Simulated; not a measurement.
Input for the program: R-BLYP/def2-TZVPPD on CH4S (SMILES CS). Files ending in .json are basis or fitting sets from the Basis Set Exchange.

Input:
```yaml
crystal:
  periodic: [false, false, false]
  atoms:
    - {symbol: C, position_ang: [0.22612693, 1.17842446, 2.81184863]}
    - {symbol: S, position_ang: [0.62349914, -0.52910083, 2.30399625]}
    - {symbol: H, position_ang: [-0.14104048, 1.19934672, 3.83476581]}
    - {symbol: H, position_ang: [1.16055890, 1.73304222, 2.75476458]}
    - {symbol: H, position_ang: [-0.49346416, 1.62526909, 2.13086053]}
    - {symbol: H, position_ang: [-0.62355323, -1.02449205, 2.37116449]}
basis:
  gaussian:
    orbitals: def2-TZVPPD.json
hamiltonian:
  xc: {name: BLYP}
scf: {lower_state_search: off}
```

Program output:

```
WARN dft: RAYON_NUM_THREADS=1 ignored (pool sized by the plan → 1); use --threads N
Functional definition: BLYP
these checks for a lower state are left out or cut short: stability, starts, cluster_reference, orbital_swaps, neighbouring_geometries, increment
integrals: 0.05 GiB planned
728 factors; their error is unknown
mean field: 0.46 GiB planned
mean field evaluation 1: about -11930.2459 eV, gradient 5.7e1 eV
mean field evaluation 2: about -11917.0309 eV, gradient 8.4e1 eV
mean field evaluation 4: about -11937.6211 eV, gradient 4.8e0 eV
mean field evaluation 8: about -11937.6729 eV, gradient 2.6e-2 eV
mean field evaluation 16: about -11937.6471 eV, gradient 6.0e-5 eV
mean field -11937.64705016 eV, -438.7004374655 hartree, gradient 3.3e-6 eV, S^2 0.000000; 0 other end points of the search recorded, 0 dependent functions left out
reference -11937.64738434 eV, -438.7004497466 hartree; 13, 13 occupied and 143, 143 virtual orbitals, 728 factors
Total energy: -11937.64738434 eV, -438.7004497466 hartree
Checks for a lower state left out: stability, starts, cluster_reference, orbital_swaps, neighbouring_geometries, increment
```

Self-consistency was reached.

Cost: very roughly 1.0 core-seconds.
